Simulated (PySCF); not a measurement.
# One shape, several levels: C2H4O2 (glycolaldehyde)

Aim: a comparison of 6 runs (B3LYP/def2-SVPD, BHLYP/def2-SVPD, M06-2X/def2-SVPD, PBE0/def2-SVPD, revPBE/def2-SVPD, CCSD(T)/def2-SVPD) of C2H4O2 (glycolaldehyde). Input form: a Python script.

The calculation is run with PySCF 2.14.0.

## (1) The system as given

The species is C2H4O2 (8 atoms), meant as a singlet with charge 0. As SMILES, `O=CCO`. The shape is that of a PBE0-D4/def2-TZVP optimisation. This is one conformer, not always the lowest.

Bond lengths: O1–C2 1.203 Å, C2–C3 1.497 Å, C3–O4 1.387 Å, C2–H5 1.108 Å, C3–H6 1.102 Å, C3–H7 1.102 Å, O4–H8 0.969 Å. Angles: O1–C2–C3 121.7°, C2–C3–O4 112.2°, O1–C2–H5 121.6°, C3–C2–H5 116.7°, C2–C3–H6 107.5°, C2–C3–H7 107.6°, O4–C3–H6 111.6°, O4–C3–H7 111.6°, C3–O4–H8 105.9°, H6–C3–H7 106.0°.

## (2) The energy at B3LYP/def2-SVPD (run 1)

Contents of calc.py:

```python
from pyscf import gto, dft

molecule = gto.M(
    atom='''
O     -1.280100    -0.349410    -2.981799
C      0.351489     0.551800    -1.681100
C      0.462416     0.077857     1.104923
O     -1.488915    -1.468695     1.922796
H      1.847396     1.774264    -2.486502
H      2.325875    -0.750410     1.527088
H      0.425566     1.928277     2.059046
H     -2.469683    -1.871774     0.430102
''',
    max_memory=1860,
    basis='def2-svpd',
    unit='bohr',
    verbose=3,
)

ks = dft.RKS(molecule, xc='b3lyp')
ks.grids.level = 5
ks.conv_tol = 1e-10
ks.kernel()
if not ks.converged:
    ks = ks.newton().run(ks.mo_coeff, ks.mo_occ)

e_tot = ks.e_tot
print('E = %.10f Eh' % e_tot)
```

Launch:

```sh
OMP_NUM_THREADS=1 python calc.py
```

The program printed:

```text
converged SCF energy = -228.895551181805
E = -228.8955511818 Eh
```

Run time: 30 s. Hardware: 1 thread of Arm Neoverse V1, shared host; peak memory 0.63 GiB.

## (3) The energy at BHLYP/def2-SVPD (run 2)

Contents of geometry.xyz:

```xyz
8
C2H4O2
O     -0.677400    -0.184900    -1.577900
C      0.186000     0.292000    -0.889600
C      0.244700     0.041200     0.584700
O     -0.787900    -0.777200     1.017500
H      0.977600     0.938900    -1.315800
H      1.230800    -0.397100     0.808100
H      0.225200     1.020400     1.089600
H     -1.306900    -0.990500     0.227600
```

Contents of run.py:

```python
# O=CCO
from pyscf import gto, dft

mol = gto.M(
    atom='geometry.xyz',
    verbose=3,
    max_memory=1860,
    charge=0,
    basis='def2-svpd',
    spin=0,
)

mf = dft.RKS(mol)
mf.xc = 'bhandhlyp'
mf.conv_tol = 1e-10
mf.grids.level = 5
mf.kernel()
if not mf.converged:
    mf = mf.newton().run(mf.mo_coeff, mf.mo_occ)

e_final = mf.e_tot
print('E = %.10f Eh' % e_final)
```

Launch:

```sh
OMP_NUM_THREADS=1 python run.py
```

The program printed:

```text
converged SCF energy = -228.764222078026
E = -228.7642220780 Eh
```

Wall time 27 s (1 thread of Arm Neoverse V1, shared host); peak memory 0.63 GiB.

Runs 3 to 5 aren't shown in full; the table further down has their settings and results.

## (4) The energy at CCSD(T)/def2-SVPD (run 6)

geometry.xyz is that of step 3.

Contents of calc.py:

```python
from pyscf import gto, scf, cc

mol = gto.M(
    atom='geometry.xyz',
    charge=0,
    basis='def2-svpd',
    verbose=3,
    max_memory=1860,
)

myscf = scf.RHF(mol)
myscf.conv_tol = 1e-10
myscf.kernel()
if not myscf.converged:
    myscf = myscf.newton().run(myscf.mo_coeff, myscf.mo_occ)

mycc = cc.CCSD(myscf, frozen=4)
mycc.kernel()
e_t = mycc.ccsd_t()
e_final = mycc.e_tot + e_t
print('E(%s) = %.9f' % ('CCSD(T)', e_final))
```

Launch:

```sh
OMP_NUM_THREADS=1 python calc.py
```

The program printed:

```text
converged SCF energy = -227.61141280377
E(CCSD) = -228.3025184917217  E_corr = -0.6911056879520816
CCSD(T) correction = -0.0230826501948396
E(CCSD(T)) = -228.325601142
```

Wall time 2.3 min (1 thread of Arm Neoverse V1, shared host); peak memory 1.7 GiB.

## (5) Overview of the runs

| run | level | integration grid | frozen core orbitals | energy (Eh) | dipole moment (D) of the reference | HOMO energy (eV) | LUMO energy (eV) | wall time |
| --- | --- | --- | --- | --- | --- | --- | --- | --- |
| 1 | B3LYP/def2-SVPD | 5 | – | -228.895551 | 2.56 | -8.06 | -1.55 | 30 s |
| 2 | BHLYP/def2-SVPD | 5 | – | -228.764222 | 2.72 | -9.88 | 0.01 | 27 s |
| 3 | M06-2X/def2-SVPD | 5 | – | -228.790947 | 2.60 | -9.82 | -0.09 | 61 s |
| 4 | PBE0/def2-SVPD | 5 | – | -228.640321 | 2.54 | -8.28 | -1.25 | 29 s |
| 5 | revPBE/def2-SVPD | 5 | – | -228.828744 | 2.36 | -6.62 | -2.34 | 27 s |
| 6 | CCSD(T)/def2-SVPD | – | 4 | -228.325601 | 2.92 | -12.35 | 2.46 | 2.3 min |

## (6) Outcome

| quantity | value |
| --- | --- |
| run 6: total energy | -228.32560 Eh |
| run 6: dipole moment (Hartree–Fock density) | 2.92 D |
| run 6: HOMO energy (Hartree–Fock orbitals) | -12.35 eV |
| run 6: LUMO energy (Hartree–Fock orbitals) | 2.46 eV |
| run 6: HOMO–LUMO gap (Hartree–Fock orbitals) | 14.82 eV |
| run 6: correlation energy (4 core orbitals frozen) | -714.2 mEh |
| run 6: (T) correction | -23.08 mEh |
| run 6: T1 diagnostic | 0.015 |

Over runs 1, 2, 3, 4, 5 the dipole moment (its size) runs from 2.36 D (revPBE/def2-SVPD) to 2.72 D (BHLYP/def2-SVPD). Over runs 1, 2, 3, 4, 5 the HOMO–LUMO gap runs from 4.28 eV (revPBE/def2-SVPD) to 9.89 eV (BHLYP/def2-SVPD). Totals of different functionals can't be ranked against each other. All runs together took 5.2 min, the longest 2.3 min.
